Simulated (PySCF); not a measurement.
Donors bound to Al(H)3. Isolated molecules, 0 K electronic values unless said otherwise. One relaxed conformer stands for each flexible species; it need not be the lowest. Strings in code marks are SMILES. All members: neutral, multiplicity 1. Level: B3LYP-D3(BJ)/def2-TZVP // B3LYP-D3(BJ)/def2-SVP (PySCF). B3LYP has the VWN-RPA correlation part, as in Gaussian. Delta-SCF ions had no search for a lower state.  The removal energy is E(N − 1 electrons) − E(N electrons) at the parent's geometry; ε(HOMO) is measured against the vacuum level.

| species | −ε(HOMO) (eV) | vertical ionisation energy (Delta-SCF) (eV) |
|---|---|---|
| `CN(C)C` | 5.89 | 8.29 |
| `c1ccncc1` | 7.16 | withheld |
| [Al(H)3(N(CH3)3)] | 7.17 | 9.59 |
| [Al(H)3(O(CH3)2)] | 7.18 | 9.66 |
| [Al(H)3(CH3OH)] | 7.23 | 9.81 |
| `CO` | 7.65 | 10.86 |
| `CC#N` | 9.19 | 12.20 |

### Question
Fit vertical ionisation energy (Delta-SCF) = a + b·x to the 6 complete rows by least squares, with x = −ε(HOMO) in eV. Give a, b and the rms residual, and predict the withheld value.

### Answer
Means of the 6 rows: x̄ = 7.385, ȳ = 10.068 eV. Σ(x − x̄)² = 5.6755 and Σ(x − x̄)(y − ȳ) = 6.9427, so b = 1.223 and a = ȳ − b·x̄ = 1.036 eV. The rms residual is 0.225 eV. At x = 7.16 the line gives 9.79 eV. The run for `c1ccncc1` gave 9.50 eV, so the line is off by 0.29 eV, within twice the rms residual.

Codes: PySCF.
